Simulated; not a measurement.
Isomers of C4H5ClO, relaxed with PBE0-D4/def2-TZVP; electronic energies, one conformer each and not always the lowest. Functionals use def2-TZVPP; CBS adds triple-zeta CCSD(T) − MP2 to the MP2 limit of def2-TZVPP and def2-QZVPP.

Q: Order them by energy at frozen-core CCSD(T)/CBS, lowest first. (An estimate is asked.)
A. `ClC1=CCOC1`
B. `C=C(C)C(=O)Cl`
C. `CC(=C=O)CCl`
D. `CC=C=C(O)Cl`
E. `C/C(C=O)=C\Cl`

A: B (0.0 kcal/mol), E (7.1 kcal/mol), C (11.7 kcal/mol), A (15.8 kcal/mol), D (35.5 kcal/mol).

Q: How do r2SCAN-D4, PBE0-D4, B2PLYP, B3LYP-D4 place them (kcal/mol, against `C=C(C)C(=O)Cl`)? (Best estimate.)

A: the program gave:
| isomer | r2SCAN-D4 | PBE0-D4 | B2PLYP | B3LYP-D4 |
| --- | --- | --- | --- | --- |
| `CC(=C=O)CCl` | 11.2 | 9.8 | 10.3 | 10.6 |
| `C/C(C=O)=C\Cl` | 8.1 | 6.8 | 7.0 | 7.2 |
| `ClC1=CCOC1` | 19.2 | 14.2 | 18.9 | 19.3 |
| `CC=C=C(O)Cl` | 36.3 | 34.4 | 35.8 | 35.3 |

B3LYP here is the variant with VWN-RPA as its local correlation; programs differ in this.

Wall times of runs on species here (11 atoms): PBE0-D4/def2-TZVPP single point (5 runs), 2.8 to 3.7 s each; CCSD(T)/def2-TZVPP single point (5 runs), 3.4 to 4.7 min each. They ran on 4 threads of Arm Neoverse V1 or Arm Neoverse V2. The hosts were shared, so the times are rough. The program was a development build.
